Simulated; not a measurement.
A run for the program: U-CCSD(T)/cc-pVDZ on O3 (SMILES O=[O+][O-]), 2S+1 = 3, a spin state set in the input, which need not be the lowest, at the other state's geometry.

Input:
```yaml
crystal:
  periodic: [false, false, false]
  atoms:
    - {symbol: O, position_ang: [-1.07050387, -0.24094745, 0.00000000]}
    - {symbol: O, position_ang: [-0.01064451, 0.42843715, 0.00000000]}
    - {symbol: O, position_ang: [1.08114838, -0.18748970, 0.00000000]}
basis:
  gaussian:
    orbitals: cc-pVDZ
magnetization: {spin_polarized: true, initial_magnetization: 2}
correlation: {method: ccsd_t, electrons: outside_noble_gas}
scf: {omitted_lower_state_checks: [cluster_reference]}
```

The log:

```
WARN dft: RAYON_NUM_THREADS=2 ignored (pool sized by the plan → 2); use --threads N
Functional definition: HF
these checks for a lower state are left out or cut short: cluster_reference
integrals: 0.02 GiB planned
393 factors; integrals over basis functions are off by at most 8.0e-4 eV
mean field: 0.08 GiB planned
mean field evaluation 1: about -6099.0937 eV, gradient 3.0e1 eV
mean field evaluation 2: about -6099.2024 eV, gradient 3.0e1 eV
mean field evaluation 4: about -6102.2753 eV, gradient 3.1e0 eV
mean field evaluation 8: about -6102.3955 eV, gradient 3.5e-1 eV
mean field evaluation 16: about -6102.3990 eV, gradient 6.0e-3 eV
mean field evaluation 32: about -6103.9664 eV, gradient 3.4e-1 eV
mean field evaluation 64: about -6103.9671 eV, gradient 1.2e-1 eV
mean field evaluation 96: about -6102.5619 eV, gradient 2.2e-2 eV
mean field evaluation 128: about -6102.3990 eV, gradient 1.9e-2 eV
mean field -6104.47839672 eV, -224.3354433152 hartree, gradient 1.8e-6 eV, S^2 2.015440; 9 other end points of the search recorded, 0 dependent functions left out
3 core orbitals not correlated
reference -6104.47839672 eV, -224.3354433152 hartree; 10, 8 occupied and 29, 31 virtual orbitals, 393 factors
second order -12.75537998 eV of doubles, -0.00000000 eV of singles
coupled cluster: 0.12 GiB planned
cycle   1  -12.96216981 eV  change   -2.1e-1 eV  update   8.7e-2
cycle   2  -13.35351117 eV  change   -3.9e-1 eV  update   2.8e-2
cycle   3  -13.46861085 eV  change   -1.2e-1 eV  update   2.0e-2
cycle   4  -13.46423166 eV  change    4.4e-3 eV  update   7.2e-3
cycle   5  -13.46274908 eV  change    1.5e-3 eV  update   2.5e-3
cycle   6  -13.46345781 eV  change   -7.1e-4 eV  update   7.0e-4
cycle   7  -13.46316873 eV  change    2.9e-4 eV  update   2.2e-4
cycle   8  -13.46323173 eV  change   -6.3e-5 eV  update   8.5e-5
cycle   9  -13.46321846 eV  change    1.3e-5 eV  update   3.9e-5
cycle  10  -13.46321778 eV  change    6.7e-7 eV  update   2.0e-5
perturbative correction -0.34158843 eV, -0.0125531432 hartree
Total energy: -6118.28320293 eV, -224.8427605863 hartree
Checks for a lower state left out: cluster_reference
```

Self-consistency was reached.

Cost: very roughly 4 core-seconds.
